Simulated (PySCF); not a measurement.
Several molecules and their computed UV-vis stick spectra, shuffled. Method used: PySCF 2.14.0, density-fitted response routines, TDDFT PBE0/def2-SVPD, vertical, gas phase, core orbitals frozen in the response. Geometries: PBE0-D3(BJ)/def2-SVP; one conformer of each isolated species. Triplets are in the Tamm–Dancoff approximation.

A. `CC#CC#CC(Cl)(Cl)Cl` (C6H3Cl3)
B. `NN` (N2H4)
C. `CC(=O)O[C@@H]1C=CC(=O)C1` (C7H8O3)
D. `O=C(N)C(=C)F` (C3H4FNO)

Lowest singlet levels (six at most, fewer where fewer were computed) with oscillator strengths:

1. 4.77 eV (f 0.000); 6.02 eV (f 0.048); 6.38 eV (f 0.338); 7.39 eV (f 0.018); 7.44 eV (f 0.043); 7.59 eV (f 0.000); T1 3.75 eV
2. 3.79 eV (f 0.000); 5.68 eV (f 0.011); 5.91 eV (f 0.002); 6.14 eV (f 0.112); 6.21 eV (f 0.198); 6.49 eV (f 0.011); T1 3.30 eV
3. 6.56 eV (f 0.009); 6.61 eV (f 0.015); 7.54 eV (f 0.038); 7.57 eV (f 0.035); 8.36 eV (f 0.000); 8.45 eV (f 0.016); T1 6.23 eV
4. 4.23 eV (f 0.000); 4.40 eV (f 0.005 summed over 2 states); 5.54 eV (f 0.001 summed over 2 states); 5.97 eV (f 0.012 summed over 2 states); 6.06 eV (f 1.200); 6.16 eV (f 0.000) [of 10 roots; the last level is left out, as the window may have cut its degenerate partner]; T1 3.43 eV

Question: Which spectrum belongs to which structure?

Answer: 1 = D, 2 = C, 3 = B, 4 = A.
- A: S1 at 4.23 eV, HOMO-1/HOMO→LUMO/LUMO+1 (≥85%); Löwdin shares by element: HOMO (one of a set within 0.03 eV) carbon 80% or more (atoms not listed hold the other 19%); LUMO (one of a set within 0.03 eV) carbon 59% or more (atoms not listed hold the other 41%); HOMO -7.60 and LUMO -1.69 eV.
- B: S1 at 6.56 eV, HOMO→LUMO (98%); Löwdin shares by element: HOMO nitrogen 82%, hydrogen 12% or more; LUMO nitrogen 42%, hydrogen 38% or more (atoms not listed hold the other 19%); HOMO -7.19 and LUMO 0.94 eV; point group C2, 1 of its 6 listed states under f = 0.0005.
- C: S1 at 3.79 eV, HOMO→LUMO (96%); Löwdin shares by element: HOMO oxygen 59% or more, carbon 32% or more; LUMO carbon 64% or more, oxygen 19% or more (atoms not listed hold the other 17%); HOMO -7.48 and LUMO -1.80 eV.
- D: S1 at 4.77 eV, HOMO→LUMO (97%); Löwdin shares by element: HOMO oxygen 70%, carbon 17% or more, nitrogen 6%; LUMO carbon 64%, oxygen 13% (atoms not listed hold the other 23%); HOMO -7.93 and LUMO -1.32 eV; point group Cs, 2 of its 6 listed states under f = 0.0005.

A slash joins orbitals within 0.01 eV of each other, whose weights are summed (≥ marks a lower bound).

Run times: 4 timed runs behind this (TDDFT PBE0/def2-SVPD; inputs of 6 to 18 atoms) took 4.2 s to 15 min of wall time each, on one thread of Arm Neoverse V1 (where recorded). Some hosts were shared, so the times are rough.
